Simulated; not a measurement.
Molecule: C$_{3}$H$_{11}$NO$_{3}$Si (charge 0, singlet). SMILES: [Si](N)(OC)(OC)OC
Coordinates optimised at B3LYP-D3(BJ)/def2-TZVP:
```
Si
O 1 1.6327
C 2 1.4184 1 127.09
H 3 1.0904 2 108.09 1 -160.73
H 3 1.0915 4 109.27 2 -121.25
H 3 1.0940 4 108.51 5 -118.49
O 1 1.6392 2 112.91 3 -93.13
C 7 1.4166 1 123.42 2 51.24
H 8 1.0901 7 108.26 1 171.82
H 8 1.0938 9 108.65 7 -120.65
H 8 1.0948 9 108.59 10 -118.07
O 1 1.6411 2 104.08 3 27.41
C 12 1.4186 1 123.24 2 178.86
H 13 1.0902 12 108.15 1 -173.26
H 13 1.0931 14 109.09 12 -120.96
H 13 1.0939 14 108.82 15 -118.27
N 1 1.6978 2 112.69 3 149.91
H 17 1.0064 1 121.22 2 -44.65
H 17 1.0066 18 112.07 1 -150.24
```
Charge 0, spin multiplicity 1.


Wanted: enthalpy of formation at 298 K (from the atomisation energy, B3LYP-D3(BJ)/def2-TZVP harmonic zero-point and thermal terms from the program, and the atoms' enthalpies of formation in the G2/97 table, which holds older values for B and Si; no spin-orbit terms, and no core term in the frozen-core levels), in kcal/mol. Cores are frozen in the correlated levels unless marked. Open shells are spin-unrestricted. Spin-orbit coupling is left out. No relativistic terms. The coupled-cluster limit lacks core correlation, which all-electron functionals hold. CBS(X,Y): correlation extrapolated as X^-3; Hartree-Fock from the larger set. [CCSD(T)-MP2]/basis is that difference in the basis named.

```
level      program  enthalpy of formation at 298 K (kcal/mol)
---------  -------  -----------------------------------------
HF/STO-3G  unnamed                                      141.7
HF/6-31G   unnamed                                      434.3
```

### Question
What does RI-MP2/CBS(cc-pV(T+d)Z,cc-pV(Q+d)Z)+[CCSD(T)-MP2]/cc-pV(T+d)Z give?

### Answer
-238.3 kcal/mol
